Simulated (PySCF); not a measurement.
Gas-phase reaction: HF + C2HF3 = 2 CHF2

Computed with PySCF and rigid-rotor harmonic-oscillator thermochemistry at 1 bar. † marks an energy on the PBE0/def2-TZVP geometry and frequencies; other levels use their own. CCSD(T) freezes the core. 6-31G* has spherical d functions here. Open shells (unrestricted): CHF2 (multiplicity 2); the rest are closed-shell singlets. CHF2: computed as isolated molecules; such fragments, hydroxides, amides, oligomers or adducts are transient or little studied in the gas. CCSD(T) isn't extrapolated to the basis-set limit; its ΔH°(298 K) is 252.8 kJ in def2-SVP and 273.9 kJ in def2-TZVPP. The harmonic model lacks anharmonicity and excited electronic states, which grow with temperature; levels with a mode under 35 cm⁻¹ are left out.

```tsv
level	ΔE electronic, kJ	ΔH°(298 K), kJ	ΔS°(298 K), J/K	ΔG°(800 K), kJ
BLYP/def2-TZVP†	250	246	47	213
CCSD(T)/def2-SVP†	256	253	47	219
HF/6-31G*	128	126	48	91
HF/def2-TZVP†	150	146	47	112
PBE/def2-TZVP†	256	253	47	219
PBE0/def2-QZVP†	255	252	47	218
PBE0/def2-SVP†	236	233	47	199
LDA/def2-TZVP†	295	292	47	258
```
ΔH° is lowest at HF/6-31G* and highest at LDA/def2-TZVP†. No reference value is set beside these.
